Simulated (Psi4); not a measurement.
# H3PO (SMILES O=[PH3]) at OMP2.5/jun-cc-pV(D+d)Z

What is the energy change on altering one bond length of H3PO at OMP2.5/jun-cc-pV(D+d)Z? 

Program for the calculation: Psi4 1.11.

2 further runs of the same task are left out: 2 set aside as unsound or not needed.

### Step 1. The structure to begin with

The species is H3PO (5 atoms), meant as a singlet with charge 0. As SMILES, `O=[PH3]`. The coordinates come from a GFN2-xTB relaxation.

Bond lengths: O1–P2 1.453 Å, P2–H3 1.388 Å, P2–H4 1.387 Å, P2–H5 1.387 Å. Angles: O1–P2–H3 115.2°, O1–P2–H4 115.3°, O1–P2–H5 115.2°, H3–P2–H4 103.2°, H3–P2–H5 103.0°, H4–P2–H5 103.2°.

### Step 2. The energy at OMP2.5/jun-cc-pV(D+d)Z

Input file run.py:

```python
import psi4

psi4.set_memory(1600000000)
psi4.set_num_threads(1)
psi4.core.set_output_file('output.dat', False)

molecule = psi4.geometry("""
0 1
O
P 1 1.452724
H 2 1.387694 1 115.22991
H 2 1.387011 3 103.23435 1 -126.53215
H 2 1.386969 4 103.15772 3 107.00898
symmetry c1
""")

psi4.set_options({
    'basis': 'jun-cc-pV(D+d)Z',
    'scf_type': 'direct',
    'mp_type': 'conv',
})

E, wfn = psi4.energy('omp2.5', molecule=molecule, return_wfn=True)
print(f'omp2.5 energy: {E:.10f} Eh')
```

Started as:

```bash
python run.py
```

output.dat:

```text
[...]
  Running in c1 symmetry.
[...]
  Nuclear repulsion =   66.902987490179726
[...]
  Multiplicity = 1
[...]
  Nalpha       = 13
  Nbeta        = 13
[...]
    Number of basis functions: 60
[...]
   @DF-RHF iter   1:  -417.19624770177063   -1.46657e-01   9.35345e-03 ADIIS/DIIS
[...]
   @RHF iter  18:  -417.35149461884777   -7.95808e-13   7.62396e-10 DIIS
[...]
    Orbital Energies [Eh]
    ---------------------
    Doubly Occupied:
       1A    -80.037245     2A    -20.513124     3A     -7.571718
       4A     -5.468724     5A     -5.467871     6A     -5.467866
       7A     -1.320736     8A     -0.867893     9A     -0.620030
      10A     -0.619638    11A     -0.567778    12A     -0.448028
      13A     -0.447904
[...]
  @RHF Final Energy:  -417.35149461884777
   => Energetics <=
    Nuclear Repulsion Energy =             66.9029874901797257
    One-Electron Energy =                -709.6718530779303364
    Two-Electron Energy =                 225.4173709689028442
    Total Energy =                       -417.3514946188477666
[...]
 Multipole Moments:
 ------------------------------------------------------------------------------------
     Multipole            Electronic (a.u.)      Nuclear  (a.u.)        Total (a.u.)
 ------------------------------------------------------------------------------------
 L = 1.  Multiply by 2.5417464519 to convert [e a0] to [Debye]
 Dipole X            :          0.0042736           -0.0031595            0.0011142
 Dipole Y            :          0.0019930           -0.0014144            0.0005786
 Dipole Z            :         -0.7515816            2.4705984            1.7190169
 Magnitude           :                                                    1.7190173
[...]
	SCS-MP2 Total Energy (a.u.)        :  -417.72100949412743
	SOS-MP2 Total Energy (a.u.)        :  -417.71780650505394
[...]
	SCSN-MP2 Total Energy (a.u.)       :  -417.51901574922920
[...]
	SOS-PI-MP2 Total Energy (a.u.)     :  -417.75125565322935
[...]
	MP2 Total Energy (a.u.)            :  -417.73352192002204
[...]
	OMP2.5 Total Energy (a.u.)         :  -417.73770585643882
[...]
```

On the terminal:

```text
omp2.5 energy: -417.7377058564 Eh
```

Run time: 14 s. Hardware: 1 thread of Intel Xeon 6975P-C (Granite Rapids), shared host; peak memory 0.33 GiB.

### Step 3. The distorted shape at the same level

Input file calc.in:

```
memory 1600 MB

molecule geom {
  O     -1.646679    -0.391001     0.635045
  P     -0.058510    -0.014650     0.022530
  H      0.807060     0.564860     0.939400
  H      0.663660    -1.098320    -0.454890
  H     -0.030250     0.876380    -1.039990
  units angstrom
  symmetry c1
}

set basis jun-cc-pV(D+d)Z
set reference rhf
set scf_type direct
set mp_type conv

energy_value, wavefunction = energy("omp2.5", return_wfn=True)
print_variables()
```

Started as:

```bash
psi4 -i calc.in -o calc.out -n 1
```

calc.out:

```text
[...]
  Running in c1 symmetry.
[...]
  Nuclear repulsion =   59.113630654121586
[...]
  Multiplicity = 1
[...]
  Nalpha       = 13
  Nbeta        = 13
[...]
    Number of basis functions: 60
[...]
   @DF-RHF iter   1:  -417.10586922594757   -5.29753e-01   9.92015e-03 DIIS/ADIIS
[...]
   @RHF iter  19:  -417.30079576550128   -8.52651e-13   1.44217e-09 DIIS
[...]
    Orbital Energies [Eh]
    ---------------------
    Doubly Occupied:
       1A    -80.059900     2A    -20.529675     3A     -7.591455
       4A     -5.487959     5A     -5.487954     6A     -5.486178
       7A     -1.208042     8A     -0.902457     9A     -0.615246
      10A     -0.614785    11A     -0.501289    12A     -0.421233
      13A     -0.421190
[...]
  @RHF Final Energy:  -417.30079576550128
   => Energetics <=
    Nuclear Repulsion Energy =             59.1136306541215859
    One-Electron Energy =                -694.1741262448060752
    Two-Electron Energy =                 217.7596998251831621
    Total Energy =                       -417.3007957655013342
[...]
 Multipole Moments:
 ------------------------------------------------------------------------------------
     Multipole            Electronic (a.u.)      Nuclear  (a.u.)        Total (a.u.)
 ------------------------------------------------------------------------------------
 L = 1.  Multiply by 2.5417464519 to convert [e a0] to [Debye]
 Dipole X            :         -0.3295046            2.4095134            2.0800089
 Dipole Y            :         -0.0824948            0.5745147            0.4920199
 Dipole Z            :          0.1268837           -0.9291253           -0.8022415
 Magnitude           :                                                    2.2830050
[...]
	SCS-MP2 Total Energy (a.u.)        :  -417.68434746348066
	SOS-MP2 Total Energy (a.u.)        :  -417.68090605836187
[...]
	SCSN-MP2 Total Energy (a.u.)       :  -417.47744629341264
[...]
	SOS-PI-MP2 Total Energy (a.u.)     :  -417.72128016881379
[...]
	MP2 Total Energy (a.u.)            :  -417.70381907521067
[...]
	OMP2.5 Total Energy (a.u.)         :  -417.70249447036440
[...]
```

Wall time 18 s (1 thread of Intel Xeon 6975P-C (Granite Rapids), shared host); peak memory 0.33 GiB.

### Step 4. What came out

At OMP2.5/jun-cc-pV(D+d)Z:

| quantity | value |
| --- | --- |
| first shape: total energy | -417.73771 Eh |
| first shape: HOMO energy (Hartree–Fock orbitals) | -12.19 eV |
| first shape: LUMO energy (Hartree–Fock orbitals) | 1.48 eV |
| first shape: HOMO–LUMO gap (Hartree–Fock orbitals) | 13.67 eV |
| first shape: correlation energy | -386.2 mEh |
| distorted shape: total energy | -417.70249 Eh |
| distorted shape: HOMO energy (Hartree–Fock orbitals) | -11.46 eV |
| distorted shape: LUMO energy (Hartree–Fock orbitals) | 1.20 eV |
| distorted shape: HOMO–LUMO gap (Hartree–Fock orbitals) | 12.66 eV |
| distorted shape: correlation energy | -401.7 mEh |
| energy change with the O1–P2 bond stretched from 1.453 to 1.743 Å | 0.958 eV |

**Reading.** With the O1–P2 bond stretched from 1.453 to 1.743 Å the energy rises by 0.96 eV (92.4 kJ/mol). The first shape isn't relaxed at this level, so the change isn't measured from a minimum.
